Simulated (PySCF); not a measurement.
Species: 1-fluoropropane, C3H7F.
Geometry (PBE0-D3(BJ)/def2-SVP, Å), atoms numbered from 1 in this order:
```xyz
11
C3H7F angstrom
C     -1.2684   -0.2197   -0.0449
C     -0.0057    0.6177    0.0755
C      1.2585   -0.2089    0.0480
F      1.3438   -0.9160   -1.1294
H     -1.3617   -0.9265    0.7954
H     -2.1703    0.4097   -0.0551
H     -1.2522   -0.8074   -0.9743
H      0.0408    1.3533   -0.7454
H     -0.0100    1.2001    1.0129
H      1.2733   -0.9338    0.8823
H      2.1536    0.4312    0.1329
```

Jobs on this species (11 atoms, 34 electrons) with PySCF (density fitting). Hardware of each: one thread, Intel Xeon Platinum 8488C (x86_64), no GPU (shared host). Times come from a shared host and carry two figures at best. Peak memory is the resident size of the whole Python process, interpreter and libraries included.

Question: Rank these jobs by wall time, shortest first.
A. B97-2/pcSseg-2; shieldings; 242 basis functions
B. PBE0/6-31G*; shieldings, charges and field gradients; 70 basis functions
C. PBE0-D3(BJ)/def2-SVP, grid level 1; geometry optimisation from an MMFF94s start; 91 basis functions
D. wB97X-D/pcSseg-2; shieldings; 242 basis functions

Answer: B (5.7 s), C (11 s), A (26 s), D (52 s).

All jobs:

```csv
level and settings,work,basis functions,SCF cycles,wall time,peak memory
PBE0/6-31G*,"shieldings, charges and field gradients",70,12,5.7 s,0.41 GiB
PBE0/def2-SVP,"shieldings, charges and field gradients",91,12,7.0 s,0.47 GiB
"PBE0-D3(BJ)/def2-SVP, grid level 1",geometry optimisation from an MMFF94s start,91,24,11 s,0.37 GiB
"PBE0/6-311+G(2d,p)","shieldings, charges and field gradients",150,12,17 s,0.66 GiB
PBE0/def2-TZVP,"shieldings, charges and field gradients",166,12,22 s,0.70 GiB
B97-2/pcSseg-2,shieldings,242,12,26 s,0.81 GiB
WP04/pcSseg-2,shieldings,242,13,27 s,0.81 GiB
BHandHLYP/pcSseg-2,shieldings,242,12,30 s,0.81 GiB
wB97X-D/pcSseg-2,shieldings,242,12,52 s,0.89 GiB
```

Q: What do all jobs in the table cost together?

A: About 3.3 min; the longest takes about 26 % of that, and about 9.1 times as long as the shortest.
